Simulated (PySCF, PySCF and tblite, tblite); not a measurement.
# C5H9N: conformers and averaged spectra

Which conformers does C5H9N (`CCCCC#N`) populate, and what do their averaged NMR parameters look like?

Computed with tblite 0.8.0 (tight binding) and PySCF 2.14.0 (DFT, with response routines of our own); each step states its level. Atoms count from 0 throughout.

## (1) The starting structure

15 atoms, charge 0, multiplicity 1; geometry from: MMFF94s geometry.

Bonds of the start (Å): C0–C1 1.51, C0–H6 1.10, C0–H7 1.09, C0–H8 1.10, C1–C2 1.53, C1–H10 1.10, C1–H9 1.11, C2–C3 1.52, C2–H11 1.10, C2–H12 1.11, C3–C4 1.47, C3–H13 1.09, C3–H14 1.11, C4–N5 1.16.

## (2) GFN2-xTB relaxation, conformer 1

The job: settings as JSON, then the geometry in Å.

```
{"job": {"xc": "GFN2-xTB", "basis": "xTB", "kind": "relax"}, "charge": 0, "multiplicity": 1}
C     -2.073100    -0.454800     0.040900
C     -0.631200    -0.368700     0.466700
C      0.183500     0.570400    -0.418400
C      1.630300     0.729700     0.011500
C      2.406400    -0.506900    -0.194200
N      3.017700    -1.474100    -0.378600
H     -2.559200     0.534600     0.087400
H     -2.158600    -0.819200    -0.980200
H     -2.631200    -1.135500     0.696800
H     -0.585000    -0.028300     1.520100
H     -0.197300    -1.381600     0.448300
H      0.126400     0.220400    -1.459100
H     -0.300800     1.566500    -0.389300
H      2.094600     1.537700    -0.552500
H      1.673100     1.017800     1.078800
```

Command:

```bash
$ OMP_NUM_THREADS=1 python ens_run.py task.json out
```

One launch serves the whole session.

Log:

```text
step      E/eV     max force
  0    -494.65138    2.082
  1    -494.64330    4.792
  2    -494.70001    0.889
  3    -494.71191    0.465
  4    -494.71595    0.234
  5    -494.72088    0.225
  6    -494.72178    0.099
  7    -494.72252    0.088
  8    -494.72292    0.099
  9    -494.72324    0.055
 10    -494.72346    0.039
 11    -494.72346    0.039
 12    -494.72357    0.032
 13    -494.72382    0.098
 14    -494.72376    0.202
 15    -494.72395    0.039
 16    -494.72406    0.037
 17    -494.72436    0.134
 18    -494.72460    0.147
 19    -494.72486    0.097
 20    -494.72512    0.068
 21    -494.72545    0.131
 22    -494.72575    0.115
 23    -494.72592    0.059
 24    -494.72603    0.029
 25    -494.72613    0.082
 26    -494.72626    0.105
 27    -494.72640    0.080
 28    -494.72651    0.024
 29    -494.72659    0.029
 30    -494.72665    0.050
 31    -494.72670    0.042
 32    -494.72676    0.017
 33    -494.72682    0.028
 34    -494.72691    0.063
 35    -494.72702    0.076
 36    -494.72712    0.053
 37    -494.72719    0.020
 38    -494.72726    0.043
 39    -494.72733    0.065
 40    -494.72740    0.057
 41    -494.72746    0.023
 42    -494.72749    0.021
 43    -494.72754    0.047
 44    -494.72761    0.072
 45    -494.72770    0.068
 46    -494.72776    0.032
 47    -494.72780    0.015
 48    -494.72783    0.027
 49    -494.72786    0.035
 50    -494.72788    0.023
 51    -494.72790    0.010
 52    -494.72791    0.014
 53    -494.72792    0.024
 54    -494.72793    0.025
 55    -494.72795    0.015
 56    -494.72795    0.005
 57    -494.72796    0.008
 58    -494.72796    0.012
 59    -494.72797    0.012
 60    -494.72798    0.007
 61    -494.72798    0.005
 62    -494.72799    0.006
 63    -494.72799    0.005
 64    -494.72799    0.002
```

The energy fell by 0.077 eV, and the atoms moved 0.07 Å (root mean square).

**GFN2-xTB relaxation, conformer 2**

The job: settings as JSON, then the geometry in Å.

```
{"job": {"xc": "GFN2-xTB", "basis": "xTB", "kind": "relax"}, "charge": 0, "multiplicity": 1}
C     -2.125600     0.307400    -0.636900
C     -0.931600    -0.493600    -0.198300
C      0.361700     0.334300    -0.222900
C      1.563200    -0.470300     0.215600
C      2.788400     0.329300     0.193000
N      3.753600     0.967800     0.153100
H     -2.006700     0.672600    -1.666000
H     -3.031200    -0.302100    -0.597000
H     -2.284400     1.173400     0.016100
H     -1.103600    -0.870200     0.832900
H     -0.821900    -1.375200    -0.841300
H      0.512500     0.711300    -1.242500
H      0.231400     1.219000     0.429900
H      1.408500    -0.850700     1.240000
H      1.681200    -1.345200    -0.421600
```

Log:

```text
step      E/eV     max force
  0    -494.66556    1.937
  1    -494.64687    4.878
  2    -494.70745    0.767
  3    -494.71565    0.346
  4    -494.71816    0.201
  5    -494.72205    0.235
  6    -494.72273    0.094
  7    -494.72304    0.047
  8    -494.72317    0.054
  9    -494.72325    0.032
 10    -494.72325    0.032
 11    -494.72325    0.082
 12    -494.72330    0.019
 13    -494.72333    0.019
 14    -494.72335    0.024
 15    -494.72337    0.020
 16    -494.72339    0.014
 17    -494.72341    0.018
 18    -494.72342    0.020
 19    -494.72344    0.014
 20    -494.72345    0.010
 21    -494.72346    0.009
 22    -494.72347    0.012
 23    -494.72347    0.009
 24    -494.72348    0.007
 25    -494.72349    0.005
 26    -494.72349    0.004
```

The energy fell by 0.058 eV, and the atoms moved 0.02 Å (root mean square).

**GFN2-xTB relaxation, conformer 3**

The job: settings as JSON, then the geometry in Å.

```
{"job": {"xc": "GFN2-xTB", "basis": "xTB", "kind": "relax"}, "charge": 0, "multiplicity": 1}
C     -1.862500     0.351300    -0.193900
C     -0.906600    -0.796700    -0.398600
C      0.439300    -0.615000     0.343900
C      1.255400     0.564000    -0.208300
C      2.567200     0.620000     0.466500
N      3.599800     0.674300     0.975400
H     -1.498200     1.276100    -0.658900
H     -2.828500     0.122700    -0.651500
H     -2.039300     0.542900     0.871700
H     -1.377800    -1.719500    -0.011900
H     -0.725800    -0.951900    -1.461700
H      0.242200    -0.476900     1.415500
H      1.003400    -1.538300     0.254400
H      1.401100     0.443500    -1.283500
H      0.726000     1.511500    -0.035700
```

Log:

```text
step      E/eV     max force
  0    -494.64875    1.299
  1    -494.67456    2.143
  2    -494.67012    1.802
  3    -494.69528    0.339
  4    -494.69876    0.198
  5    -494.70212    0.155
  6    -494.70268    0.082
  7    -494.70329    0.060
  8    -494.70352    0.047
  9    -494.70366    0.028
 10    -494.70366    0.028
 11    -494.70370    0.047
 12    -494.70380    0.035
 13    -494.70386    0.023
 14    -494.70396    0.051
 15    -494.70407    0.067
 16    -494.70418    0.053
 17    -494.70426    0.024
 18    -494.70431    0.031
 19    -494.70435    0.021
 20    -494.70437    0.013
 21    -494.70438    0.009
 22    -494.70439    0.010
 23    -494.70439    0.008
 24    -494.70440    0.008
 25    -494.70440    0.009
 26    -494.70441    0.007
 27    -494.70442    0.007
 28    -494.70442    0.006
 29    -494.70442    0.005
 30    -494.70442    0.003
```

Relaxing gained 0.056 eV and moved the atoms by 0.02 Å on average (rms).

## (3) GFN2-xTB relaxation, conformer 4

The job: settings as JSON, then the geometry in Å.

```
{"job": {"xc": "GFN2-xTB", "basis": "xTB", "kind": "relax"}, "charge": 0, "multiplicity": 1}
C      1.542900     0.847700    -0.422700
C      0.665800    -0.313600    -0.880300
C     -0.112800    -0.971900     0.272400
C     -1.136100    -0.047500     0.953100
C     -2.214500     0.367000     0.065800
N     -3.070900     0.704300    -0.656000
H      2.154100     1.203900    -1.257800
H      0.930900     1.699100    -0.081900
H      2.205700     0.553200     0.396300
H     -0.009800     0.011700    -1.662300
H      1.319500    -1.082700    -1.315300
H     -0.645300    -1.851700    -0.129500
H      0.578700    -1.338900     1.032400
H     -1.572300    -0.602000     1.801500
H     -0.640300     0.829200     1.392400
```

Log:

```text
step      E/eV     max force
  0    -494.62122    3.222
  1    -494.43654    9.742
  2    -494.67903    0.824
  3    -494.68610    0.384
  4    -494.69481    0.344
  5    -494.69666    0.188
  6    -494.69822    0.078
  7    -494.69878    0.103
  8    -494.69934    0.074
  9    -494.69970    0.053
 10    -494.70019    0.057
 11    -494.70080    0.103
 12    -494.70156    0.113
 13    -494.70223    0.073
 14    -494.70280    0.066
 15    -494.70336    0.086
 16    -494.70398    0.110
 17    -494.70452    0.085
 18    -494.70487    0.037
 19    -494.70487    0.037
 20    -494.70499    0.049
 21    -494.70502    0.241
 22    -494.70533    0.037
 23    -494.70539    0.029
 24    -494.70557    0.024
 25    -494.70565    0.027
 26    -494.70574    0.025
 27    -494.70581    0.024
 28    -494.70588    0.025
 29    -494.70595    0.024
 30    -494.70602    0.022
 31    -494.70608    0.021
 32    -494.70613    0.019
 33    -494.70618    0.021
 34    -494.70624    0.026
 35    -494.70631    0.024
 36    -494.70638    0.027
 37    -494.70644    0.025
 38    -494.70649    0.021
 39    -494.70655    0.022
 40    -494.70662    0.023
 41    -494.70669    0.019
 42    -494.70676    0.021
 43    -494.70682    0.018
 44    -494.70686    0.019
 45    -494.70689    0.015
 46    -494.70692    0.012
 47    -494.70693    0.010
 48    -494.70695    0.009
 49    -494.70696    0.011
 50    -494.70698    0.013
 51    -494.70700    0.013
 52    -494.70702    0.010
 53    -494.70703    0.008
 54    -494.70704    0.008
 55    -494.70706    0.008
 56    -494.70707    0.010
 57    -494.70709    0.010
 58    -494.70710    0.010
 59    -494.70712    0.013
 60    -494.70714    0.015
 61    -494.70717    0.012
 62    -494.70718    0.008
 63    -494.70719    0.007
 64    -494.70720    0.006
 65    -494.70721    0.007
 66    -494.70721    0.004
 67    -494.70721    0.003
```

The energy fell by 0.086 eV, and the atoms moved 0.07 Å (root mean square).

**GFN2-xTB relaxation, conformer 5**

The job: settings as JSON, then the geometry in Å.

```
{"job": {"xc": "GFN2-xTB", "basis": "xTB", "kind": "relax"}, "charge": 0, "multiplicity": 1}
C      1.467300     0.842100    -0.043700
C      1.058100    -0.574900    -0.404200
C     -0.348900    -0.730400    -0.946800
C     -1.474900    -0.428000     0.046800
C     -1.785100     0.994800     0.166000
N     -2.039700     2.125900     0.237900
H      2.525800     0.890200     0.198000
H      1.284000     1.529400    -0.877000
H      0.915700     1.205700     0.831700
H      1.759700    -0.954000    -1.146800
H      1.183100    -1.221000     0.485700
H     -0.476800    -0.112600    -1.848200
H     -0.472100    -1.768900    -1.263400
H     -2.377800    -0.956100    -0.277100
H     -1.222600    -0.834400     1.042000
```

Log:

```text
step      E/eV     max force
  0    -494.62690    2.320
  1    -494.56102    6.226
  2    -494.66623    0.504
  3    -494.67075    0.276
  4    -494.67718    0.228
  5    -494.67970    0.167
  6    -494.68124    0.079
  7    -494.68193    0.089
  8    -494.68276    0.088
  9    -494.68367    0.099
 10    -494.68466    0.101
 11    -494.68564    0.083
 12    -494.68666    0.098
 13    -494.68771    0.103
 14    -494.68875    0.090
 15    -494.68975    0.091
 16    -494.69076    0.078
 17    -494.69173    0.085
 18    -494.69247    0.078
 19    -494.69289    0.041
 20    -494.69315    0.047
 21    -494.69336    0.039
 22    -494.69336    0.039
 23    -494.69344    0.066
 24    -494.69351    0.099
 25    -494.69362    0.025
 26    -494.69370    0.038
 27    -494.69383    0.061
 28    -494.69395    0.050
 29    -494.69409    0.029
 30    -494.69423    0.029
 31    -494.69436    0.046
 32    -494.69447    0.041
 33    -494.69457    0.032
 34    -494.69468    0.031
 35    -494.69478    0.035
 36    -494.69485    0.031
 37    -494.69491    0.023
 38    -494.69497    0.026
 39    -494.69505    0.035
 40    -494.69511    0.034
 41    -494.69515    0.019
 42    -494.69518    0.019
 43    -494.69521    0.025
 44    -494.69525    0.021
 45    -494.69527    0.015
 46    -494.69529    0.011
 47    -494.69530    0.017
 48    -494.69532    0.018
 49    -494.69534    0.011
 50    -494.69536    0.009
 51    -494.69537    0.009
 52    -494.69537    0.011
 53    -494.69538    0.007
 54    -494.69539    0.007
 55    -494.69539    0.008
 56    -494.69540    0.006
 57    -494.69540    0.008
 58    -494.69540    0.007
 59    -494.69541    0.006
 60    -494.69542    0.007
 61    -494.69542    0.010
 62    -494.69543    0.010
 63    -494.69544    0.009
 64    -494.69545    0.007
 65    -494.69546    0.007
 66    -494.69547    0.006
 67    -494.69547    0.008
 68    -494.69548    0.007
 69    -494.69549    0.009
 70    -494.69550    0.008
 71    -494.69551    0.007
 72    -494.69551    0.005
 73    -494.69552    0.008
 74    -494.69553    0.011
 75    -494.69554    0.013
 76    -494.69555    0.009
 77    -494.69556    0.008
 78    -494.69558    0.011
 79    -494.69559    0.014
 80    -494.69561    0.015
 81    -494.69562    0.009
 82    -494.69563    0.007
 83    -494.69564    0.006
 84    -494.69564    0.010
 85    -494.69565    0.009
 86    -494.69565    0.004
```

Relaxing gained 0.069 eV and moved the atoms by 0.08 Å on average (rms).

## (4) DFT optimisation, start 1: PBE0-D3(BJ)/def2-SVP

The job: settings as JSON, then the geometry in Å.

```
{"job": {"kind": "geom", "xc": "PBE0", "basis": "def2-SVP", "d3": "d3bj", "grid": 1, "maxiter": 40}, "charge": 0, "multiplicity": 1}
C     -2.063432    -0.480664     0.036877
C     -0.607345    -0.362241     0.468491
C      0.161741     0.616795    -0.415620
C      1.631898     0.737686     0.007005
C      2.328112    -0.511425    -0.167527
N      2.871535    -1.506130    -0.316437
H     -2.558353     0.486986     0.090227
H     -2.130274    -0.843711    -0.986270
H     -2.595993    -1.174738     0.682000
H     -0.563396    -0.024050     1.507053
H     -0.129868    -1.343535     0.418045
H      0.111576     0.284422    -1.455143
H     -0.300791     1.604839    -0.356340
H      2.139845     1.497353    -0.594431
H      1.700333     1.026402     1.060159
```

Log:

```text
step      E/eV     max force
  0     -6808.62406   1.8932
  1     -6808.67820   0.1831
  2     -6808.67895   0.0598
  3     -6808.67916   0.0239
```

Wall time 19 s (1 thread of Arm Neoverse V2, shared host); peak memory 0.48 GiB.

Relaxing gained 0.055 eV and moved the atoms by 0.04 Å on average (rms).

## (5) DFT optimisation, start 2: PBE0-D3(BJ)/def2-SVP

The job: settings as JSON, then the geometry in Å.

```
{"job": {"kind": "geom", "xc": "PBE0", "basis": "def2-SVP", "d3": "d3bj", "grid": 1, "maxiter": 40}, "charge": 0, "multiplicity": 1}
C     -2.137299     0.312632    -0.636964
C     -0.925512    -0.494670    -0.189254
C      0.351037     0.341576    -0.225661
C      1.566393    -0.478758     0.224513
C      2.767474     0.314260     0.187631
N      3.711210     0.958388     0.152238
H     -2.003517     0.669545    -1.655733
H     -3.035539    -0.298974    -0.602602
H     -2.283510     1.174167     0.010718
H     -1.089656    -0.861859     0.826884
H     -0.808518    -1.363620    -0.841553
H      0.519721     0.709735    -1.240279
H      0.239831     1.210000     0.427769
H      1.421100    -0.839850     1.247114
H      1.702371    -1.344584    -0.430592
```

Log:

```text
step      E/eV     max force
  0     -6808.60960   1.9039
  1     -6808.66169   0.2001
  2     -6808.66290   0.0197
```

Wall time 14 s (1 thread of Arm Neoverse V2, shared host); peak memory 0.49 GiB.

Relaxing gained 0.053 eV and moved the atoms by 0.03 Å on average (rms).

## (6) DFT optimisation, start 3: PBE0-D3(BJ)/def2-SVP

The job: settings as JSON, then the geometry in Å.

```
{"job": {"kind": "geom", "xc": "PBE0", "basis": "def2-SVP", "d3": "d3bj", "grid": 1, "maxiter": 40}, "charge": 0, "multiplicity": 1}
C     -1.862497     0.358870    -0.191392
C     -0.896293    -0.803618    -0.390021
C      0.429018    -0.619622     0.348552
C      1.248313     0.555498    -0.201328
C      2.534437     0.622840     0.441711
N      3.551527     0.661407     0.962285
H     -1.486158     1.270726    -0.648887
H     -2.822770     0.129053    -0.646967
H     -2.023179     0.543908     0.868696
H     -1.365409    -1.718865    -0.022462
H     -0.702926    -0.938860    -1.457016
H      0.235886    -0.456842     1.411423
H      1.020029    -1.534009     0.254748
H      1.405262     0.435378    -1.277530
H      0.730345     1.502124    -0.028380
```

Log:

```text
step      E/eV     max force
  0     -6808.59100   1.8884
  1     -6808.64424   0.1984
  2     -6808.64552   0.1256
  3     -6808.64579   0.0182
```

Wall time 19 s (1 thread of Arm Neoverse V2, shared host); peak memory 0.49 GiB.

Relaxing gained 0.055 eV and moved the atoms by 0.04 Å on average (rms).

## (7) DFT optimisation, start 4: PBE0-D3(BJ)/def2-SVP

The job: settings as JSON, then the geometry in Å.

```
{"job": {"kind": "geom", "xc": "PBE0", "basis": "def2-SVP", "d3": "d3bj", "grid": 1, "maxiter": 40}, "charge": 0, "multiplicity": 1}
C      1.528306     0.846062    -0.421955
C      0.635041    -0.307014    -0.866216
C     -0.100945    -0.979984     0.292931
C     -1.135205    -0.065522     0.964426
C     -2.144372     0.362060     0.030287
N     -2.942150     0.695119    -0.717823
H      2.114313     1.209323    -1.262543
H      0.940863     1.678840    -0.042672
H      2.215011     0.520558     0.357397
H     -0.094227     0.055354    -1.594251
H      1.251342    -1.060682    -1.361658
H     -0.610714    -1.871528    -0.080091
H      0.621209    -1.297306     1.049054
H     -1.631419    -0.598994     1.780565
H     -0.651468     0.821702     1.380583
```

Log:

```text
step      E/eV     max force
  0     -6808.61333   1.8858
  1     -6808.66778   0.1488
  2     -6808.66812   0.1155
  3     -6808.66847   0.1044
  4     -6808.66859   0.0232
```

Run time: 24 s. Hardware: 1 thread of Arm Neoverse V2, shared host; peak memory 0.5 GiB.

Gain 0.055 eV; displacement 0.08 Å root mean square.

## (8) DFT optimisation, start 5: PBE0-D3(BJ)/def2-SVP

The job: settings as JSON, then the geometry in Å.

```
{"job": {"kind": "geom", "xc": "PBE0", "basis": "def2-SVP", "d3": "d3bj", "grid": 1, "maxiter": 40}, "charge": 0, "multiplicity": 1}
C      1.412602     0.859205    -0.059596
C      1.062674    -0.585186    -0.394641
C     -0.345970    -0.752631    -0.963646
C     -1.456591    -0.439321     0.051000
C     -1.688162     0.973952     0.203767
N     -1.900460     2.092491     0.310872
H      2.446789     0.927671     0.270381
H      1.288124     1.494767    -0.933591
H      0.776576     1.245667     0.732618
H      1.773974    -0.960230    -1.134605
H      1.166354    -1.202826     0.501554
H     -0.465266    -0.110895    -1.839592
H     -0.469404    -1.788486    -1.288710
H     -2.399298    -0.883877    -0.283197
H     -1.206356    -0.862310     1.028369
```

Log:

```text
step      E/eV     max force
  0     -6808.56439   1.8633
  1     -6808.62444   0.2152
  2     -6808.62579   0.0970
  3     -6808.62621   0.0459
  4     -6808.62626   0.0203
```

Wall time 24 s (1 thread of Arm Neoverse V2, shared host); peak memory 0.5 GiB.

Relaxing gained 0.062 eV and moved the atoms by 0.07 Å on average (rms).

(Continued in part 2 of 4.)
